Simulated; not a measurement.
Surface energy of relaxed, unreconstructed slabs of bcc Fe (J/m²), each level at its own lattice constant:

```csv
face,atoms in the slab,PBE,r²SCAN
(100),10,2.58,2.35
(110),6,2.50,2.52
(211),12,2.66,?
```

Problem. Estimate the withheld value from the ratio of r²SCAN and PBE on the other faces.

Solution. Ratios: (100) 0.911, (110) 1.008; mean 0.959. For the (211) face: 2.66 × 0.959 = 2.55 J/m². The run gives 2.57 J/m².

The program's density-functional and Hartree–Fock values are scalar-relativistic unless marked +SOC, with PAW data made under PBE.

The program is a code for electronic structure.
